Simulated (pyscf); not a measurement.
This saddle point was located with ωB97X-D3(BJ)/def2-SVP in PySCF.

```xyz
8

N     -0.3013     1.6669    -0.2856
Si    -0.0060     0.1145    -0.2804
Cl    -1.9454    -1.4515     0.0811
H     -0.3654     2.3101    -1.0639
H      0.7264    -0.8499    -1.1210
O      0.1462    -0.4745     1.3653
H     -0.9669    -1.1345     1.1494
H      0.0587     0.2720     1.9822
```

Surface: singlet, charge 0. Lowest wavenumbers (cm⁻¹): 845i, 164, 289, 312, 443.

Question: Name the species on either side of this saddle.

Answer: HN=SiH–OH (SMILES N=[SiH]O) + HCl (SMILES Cl) ⇌ H₂N–SiH(OH)–Cl (SMILES N[SiH](O)Cl), a multi-bond step read from left to right: Cl–H, H–O broken and H–N, Cl–Si, H–O formed. At ωB97M-D3(BJ)/def2-TZVP it lies +7.0 kcal/mol from the left side and +85.1 kcal/mol from the right (each side as separated species at their lowest minima found). This saddle turned up in a search for another step; its sides and bond changes are read from the two ends of the descent. HN=SiH–OH lies 22.7 kcal/mol over its isomer H₂N–Si:–OH [singlet] (electronic energy, ωB97M-D3(BJ)/def2-TZVP). One saddle was located; it need not be the lowest between these sides.
